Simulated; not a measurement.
Basis-set extrapolation for C$_{2}$H$_{4}$OS (`CSC=O`) (PBE0-D4/def2-TZVP geometry, frozen core, the Gaussian-basis code of the program). Multiplicity 1, RHF reference.

|  | def2-TZVPP | def2-QZVPP |
| --- | --- | --- |
| HF | -550.525891 | -550.544296 |
| MP2 correlation | -0.740678 | -0.796449 |
| CCSD(T) correlation | -0.805566 | not run |

Energies in hartree. Use E(X) = E(∞) + A·exp(−7.88·√X) for Hartree–Fock and E(X) = E(∞) + B·X^(−2.97) for correlation, with X = 3 and 4, and add CCSD(T) minus MP2 of the smaller set to the MP2 limit.

Task: What is the CCSD(T) energy at the basis-set limit?

Result: HF limit: -550.544296 + (-0.018405) × 0.13774 = -550.54683. MP2 limit: -0.796449 + (-0.055771) × 0.74074 = -0.83776. Higher-order term: -0.805566 − (-0.740678) = -0.06489. Total: -551.44948 hartree, 309.9 kJ/mol below CCSD(T)/def2-TZVPP.

Wall times of runs on this molecule (8 atoms): PBE0-D4/def2-TZVPP single point, 2.6 s; PBE0-D4/def2-TZVP vibrational analysis, 93 s. They ran on 2 threads of Arm Neoverse V1. The hosts were shared with other jobs. The program was a development build.
